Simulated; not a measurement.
Structure relaxation of Cd₂Cu

The calculation used DFT PBE, scalar-relativistic, plane waves, PAW.

Cd₂Cu was placed on the 2H molybdenite structure type (P6_3/mmc, No. 194), with Cu in place of Mo, Cd in place of S, at a guessed volume.

Input of the last, converged step (default PAW datasets):

```yaml
crystal:
  lattice:
    - [3.2049253484, 0.0, 0.0]
    - [-1.6024626742, 2.7755467689, 0.0]
    - [0.0, 0.0, 12.8675274218]
  atoms:
    - { symbol: Cd, position: [0.3333333333, 0.6666666667, 0.5952844954] }
    - { symbol: Cd, position: [0.6666666667, 0.3333333333, 0.0952844954] }
    - { symbol: Cd, position: [0.3333333333, 0.6666666667, 0.9047155046] }
    - { symbol: Cd, position: [0.6666666667, 0.3333333333, 0.4047155046] }
    - { symbol: Cu, position: [0.3333333333, 0.6666666667, 0.25] }
    - { symbol: Cu, position: [0.6666666667, 0.3333333333, 0.75] }
basis:
  ecutwfc: 420
kpoints:
  mp_grid: { grid: [12, 12, 4] }
hamiltonian:
  xc: pbe
scf:
  occupations: { method: gaussian, width: 0.1 }
output:
  forces: true
  stress: true
  eigenvalues: true
relax:
  adjacent_minimum: "off"
  f_tol: 0.01
  max_steps: 80
  cell: { stress_tol: 0.05 }
```

Launched as:

```bash
dft run input.yaml --threads 1 --pin off --max-ram 2560MiB --backend cpu --events-out ev --progress --plain --runs-dir out
```

The run took 4.6 min on 1 thread of Arm Neoverse V1 (shared host), peak memory 0.61 GiB.

End of the output:

```
SCF converged after 8 iterations
Free energy (F): -46267.676087 eV
Harris-Foulkes:  -46267.676087 eV  (|F-HF|=1.46e-11)
Internal energy: -46267.669384 eV  (E = F + TS)
E sigma→0 (E₀):  -46267.672735 eV
Entropy (-TS):   -0.006703 eV (-1.117 meV/atom)
Fermi energy:    14.874039 eV
--- Per-component energies (eV) ---
  E_band       = -2341.521731
  E_kinetic    = 2617.728314
  E_local      = -20715.291272  (includes V_loc(G=0)·N_el)
  E_nonlocal   = 918.843398
  E_hartree    = 9514.573929
  E_xc         = -885.992665
  E_vxc        = -1117.692234  (∫ρ·V_xc dr)
  E_paw        = -19663.311323  (= ΣΔE_a)
  E_vpaw       = -3074.258366  (= ΣTr[D̂ρ^β])
  E_aug_tail   = 0.000578  (compensation charges beyond the density's cutoff)
  E_ewald      = -18054.220342
  E_smearing   = -0.006703  (= −TS)
  E_closure    = 0.000000  (closes the sum)
  Σ components = -46267.676087   (vs F -46267.676087, Δ=0.00e0)
--- Forces (eV/Å), atoms counted from 1 ---
  atom   1  Cd     0.00000000     0.00000000    -0.00018437
  atom   2  Cd     0.00000000     0.00000000    -0.00018437
  atom   3  Cd     0.00000000     0.00000000     0.00018437
  atom   4  Cd     0.00000000     0.00000000     0.00018437
  atom   5  Cu     0.00000000     0.00000000     0.00000000
  atom   6  Cu     0.00000000     0.00000000     0.00000000
  max |Σ_I F_I| component: 7.40e-17 eV/Å
--- Stress (GPa, compression-positive) ---
       -0.001141       0.000000       0.000000
        0.000000      -0.001141       0.000000
        0.000000       0.000000       0.023221
  P = ⅓ Tr σ = 0.0070 GPa (0.070 kbar)
--- Relaxed structure (8 steps of the walk, 7 accepted, 2 SCFs on fresh bases) ---
  F+E_penalty+E_count = -46267.67608651 eV   max|allowed force component| = 1.844e-4 eV/Å   (the final SCF, on the basis selected at the relaxed cell)
  cell:  # Å, volume = 111.0666 Å³
    - [3.032336, 0.000000, 0.0]
    - [-1.516168, 2.626080, 0.0]
    - [0.0, 0.0, 13.947550]
  atoms:
    - { symbol: Cd, position: [0.333333, 0.666667, 0.596345] }
    - { symbol: Cd, position: [0.666667, 0.333333, 0.096345] }
    - { symbol: Cd, position: [0.333333, 0.666667, 0.903655] }
    - { symbol: Cd, position: [0.666667, 0.333333, 0.403655] }
    - { symbol: Cu, position: [0.333333, 0.666667, 0.25] }
    - { symbol: Cu, position: [0.666667, 0.333333, 0.75] }
```

Absolute energies hang on the potentials; compare differences alone.

The result has space group P6_3/mmc (No. 194). Cd has 3 Cu at 2.77 Å and 9 Cd at 3.03–3.21 Å; around Cu lie 6 Cd at 2.77 Å and 6 Cu at 3.03 Å.

Against the elements it lies at 0.08 eV/atom. The zero of energy is the elements' standard structures at the same level; no fitted shifts are applied.

The k mesh leaves about 4 meV/atom of noise in metals.

Symmetry constrained the relaxation, so the result can be a saddle point.